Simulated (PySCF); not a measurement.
Relaxing a trial structure of C2NP

The starting geometry of this gas-phase singlet was optimised with GFN2-xTB.

```yaml
atoms:
  - { symbol: C, position_ang: [-2.0717, 3.2212, -0.5480] }
  - { symbol: C, position_ang: [-1.1852, 2.5737, 0.5463] }
  - { symbol: N, position_ang: [-2.5101, 2.9201, 0.6078] }
  - { symbol: P, position_ang: [0.2825, 2.0564, 0.8443] }
```

Q: Predict what becomes of its bonds when it is optimised with B3LYP-D3(BJ)/def2-SVP.

A: A bond breaks, leaving `[C-]#[N+]C#P`. Contacts that open: C1–C2 (1.55 → 2.50 Å).

The energy falls by 1.84 eV over 17 steps:

| step | E − E(last) (eV) |
| --- | --- |
| 1 | 1.837 |
| 3 | 1.671 |
| 5 | 1.600 |
| 6 | 1.576 |
| 8 | 1.251 |
| 10 | 0.371 |
| 12 | 0.076 |
| 13 | 0.007 |
| 15 | 0.001 |
| 17 | 0.000 |

Final geometry (Å):

```xyz
4

C    -2.9980    3.4236   -0.3911
C    -0.9029    2.4828    0.5850
N    -1.9984    2.9751    0.0747
P     0.4026    1.8960    1.1935
```

The end wasn't checked by frequencies. Run with PySCF 2.14.0, 81 s on 2 threads of Intel(R) Xeon(R) Processor @ 2.50GHz (Skylake/Cascade Lake) (shared host).
